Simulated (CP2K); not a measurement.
# C2H5F (SMILES CCF): GFN1-xTB

What is the vertical electron affinity of C2H5F at GFN1-xTB? 

Program for the calculation: CP2K 2026.2.

## 1. The system as given

The species is C2H5F (8 atoms), meant as a singlet with charge 0. As SMILES, `CCF`. The coordinates come from a PBE0-D4/def2-TZVP relaxation.

Bond lengths: C1–C2 1.504 Å, C2–F3 1.386 Å, C1–H4 1.093 Å, C1–H5 1.092 Å, C1–H6 1.091 Å, C2–H7 1.094 Å, C2–H8 1.094 Å. Some angles: C1–C2–F3 110.1°, C1–C2–H7 111.6°, C1–C2–H8 111.6°, F3–C2–H7 107.4°, F3–C2–H8 107.4°, C2–C1–H4 109.9°, C2–C1–H5 110.8°, C2–C1–H6 110.8°, H7–C2–H8 108.6°, H4–C1–H5 108.4°.

## 2. A single-point energy at GFN1-xTB

Contents of job.inp:

```
&GLOBAL
    PROJECT job
    RUN_TYPE ENERGY
    PRINT_LEVEL MEDIUM
&END GLOBAL

&FORCE_EVAL
    METHOD Quickstep
    &DFT
        CHARGE 0
        MULTIPLICITY 1
        &QS
            METHOD XTB
            EPS_DEFAULT 1.0E-10
            &XTB
                GFN_TYPE 1
                CHECK_ATOMIC_CHARGES F
            &END XTB
        &END QS
        &POISSON
            PERIODIC NONE
            POISSON_SOLVER ANALYTIC
        &END POISSON
        &SCF
            SCF_GUESS ATOMIC
            EPS_SCF 1.0E-07
            MAX_SCF 50
            &OT ON
                MINIMIZER DIIS
                PRECONDITIONER FULL_ALL
            &END OT
            &OUTER_SCF
                EPS_SCF 1.0E-07
                MAX_SCF 10
            &END OUTER_SCF
        &END SCF
        &PRINT
            &MOMENTS
                PERIODIC F
                REFERENCE COM
                MAX_MOMENT 1
            &END MOMENTS
            &MO_CUBES
                NLUMO 5
                NHOMO -1
                WRITE_CUBE F
            &END MO_CUBES
            &HIRSHFELD OFF
            &END HIRSHFELD
        &END PRINT
    &END DFT
    &SUBSYS
        &CELL
            ABC [angstrom] 13.1 12.7 12.3
            PERIODIC NONE
        &END CELL
        &COORD
            C     -0.431700     0.566900    -0.264600
            C      0.378400    -0.599100     0.230500
            F      1.663300    -0.186400     0.546500
            H     -1.443900     0.237400    -0.512600
            H      0.018600     0.998500    -1.160400
            H     -0.500300     1.343000     0.499800
            H      0.464000    -1.381500    -0.529800
            H     -0.056300    -1.036000     1.134800
        &END COORD
        &TOPOLOGY
            &CENTER_COORDINATES
            &END CENTER_COORDINATES
        &END TOPOLOGY
    &END SUBSYS
&END FORCE_EVAL
```

The run is started by

```sh
$ OMP_NUM_THREADS=1 cp2k.psmp -i job.inp -o job.out
```

Standard output, cut to the lines that bear on the results:

```text
CP2K| version string:                                       CP2K version 2026.2
[...]
 GLOBAL| Method name                                                        CP2K
[...]
 GLOBAL| Run type                                                         ENERGY
[...]
                             - Atoms:                                          8
[...]
                             - Spherical basis functions:                     22
[...]
 Number of electrons:                                                         20
[...]
     1 OT DIIS     0.15E+00    0.0     0.06004549       -12.0307178554 -1.20E+01
[...]
     9 OT DIIS     0.15E+00    0.0     0.00000004       -12.0711962513 -6.54E-12
  *** SCF run converged in     9 steps ***
[...]
 TB_DIPOLE| Moment [Debye]         -2.05815726      -0.37282918      -0.56595700
 TB_DIPOLE| Derivative [a.u.]       0.00000000       0.00000000       0.00000000
[...]
 ENERGY| Total FORCE_EVAL ( QS ) energy [hartree]            -12.071196251346718
[...]
```

Wall time 0.4 s (1 thread of Arm Neoverse V1, shared host).

## 3. The doublet anion at the same level

Contents of gas.inp:

```
&GLOBAL
    PROJECT gas
    RUN_TYPE ENERGY
    PRINT_LEVEL MEDIUM
&END GLOBAL
&FORCE_EVAL
    METHOD QUICKSTEP
    &DFT
        CHARGE -1
        MULTIPLICITY 2
        UKS T
        # Quickstep
        &QS
            METHOD XTB
            EPS_DEFAULT 1.0E-10
            &XTB
                GFN_TYPE 1
                CHECK_ATOMIC_CHARGES F
            &END XTB
        &END QS
        &POISSON
            PERIODIC NONE
            POISSON_SOLVER ANALYTIC
        &END POISSON
        # self-consistent field
        &SCF
            SCF_GUESS ATOMIC
            EPS_SCF 1.0E-07
            MAX_SCF 50
            &OT ON
                MINIMIZER DIIS
                PRECONDITIONER FULL_ALL
            &END OT
            &OUTER_SCF
                EPS_SCF 1.0E-07
                MAX_SCF 10
            &END OUTER_SCF
        &END SCF
        # extra output
        &PRINT
            &MOMENTS
                PERIODIC F
                REFERENCE COM
                MAX_MOMENT 1
            &END MOMENTS
            &MO_CUBES
                NLUMO 5
                NHOMO -1
                WRITE_CUBE F
            &END MO_CUBES
            &HIRSHFELD OFF
            &END HIRSHFELD
        &END PRINT
    &END DFT
    &SUBSYS
        # box in angstrom
        &CELL
            ABC [angstrom] 13.1 12.7 12.3
            PERIODIC NONE
        &END CELL
        &COORD
            C     -0.431700     0.566900    -0.264600
            C      0.378400    -0.599100     0.230500
            F      1.663300    -0.186400     0.546500
            H     -1.443900     0.237400    -0.512600
            H      0.018600     0.998500    -1.160400
            H     -0.500300     1.343000     0.499800
            H      0.464000    -1.381500    -0.529800
            H     -0.056300    -1.036000     1.134800
        &END COORD
        &TOPOLOGY
            &CENTER_COORDINATES
            &END CENTER_COORDINATES
        &END TOPOLOGY
    &END SUBSYS
&END FORCE_EVAL
```

The run is started by

```sh
$ OMP_NUM_THREADS=1 cp2k.psmp -i gas.inp > gas.out 2>&1
```

Standard output, cut to the lines that bear on the results:

```text
CP2K| version string:                                       CP2K version 2026.2
[...]
 GLOBAL| Method name                                                        CP2K
[...]
 GLOBAL| Run type                                                         ENERGY
[...]
                             - Atoms:                                          8
[...]
                             - Spherical basis functions:                     22
[...]
 Number of electrons:                                                         11
[...]
     1 OT DIIS     0.15E+00    0.0     0.03049567       -12.0158277627 -1.20E+01
[...]
    19 OT DIIS     0.15E+00    0.0     0.00000007       -12.0770804158 -3.78E-12
  *** SCF run converged in    19 steps ***
[...]
 TB_DIPOLE| Moment [Debye]          1.70560736      -0.97495065       0.73547740
 TB_DIPOLE| Derivative [a.u.]       0.00000000       0.00000000       0.00000000
[...]
 ENERGY| Total FORCE_EVAL ( QS ) energy [hartree]            -12.077080415833471
[...]
```

Wall time 0.62 s (1 thread of Arm Neoverse V1, shared host).

## 4. Summary of results

Level: GFN1-xTB.

| quantity | value |
| --- | --- |
| singlet C2H5F: total energy | -12.07120 Eh |
| singlet C2H5F: dipole moment (from atomic charges alone) | 2.17 D |
| singlet C2H5F: HOMO energy | -13.07 eV |
| singlet C2H5F: dispersion energy | -3.67 kJ/mol |
| doublet anion: total energy | -12.07708 Eh |
| doublet anion: HOMO energy (highest over α and β) | 3.35 eV |
| doublet anion: dispersion energy | -3.67 kJ/mol |
| vertical electron affinity (to the doublet anion) | 0.160 eV |

At fixed nuclei the extra electron is bound by 0.16 eV (15.4 kJ/mol). A minimal valence basis can't be trusted even for the sign of an electron affinity. xTB total energies overstate such differences by several eV unless an empirical shift is taken off; none is applied here. The dipole (singlet C2H5F) comes from point charges on the atoms alone, without atomic dipoles, so it is partial. The HOMO (doublet anion) lies at positive energy, 3.35 eV: the electron is unbound at this level or held by a compact basis; values depend on the basis.
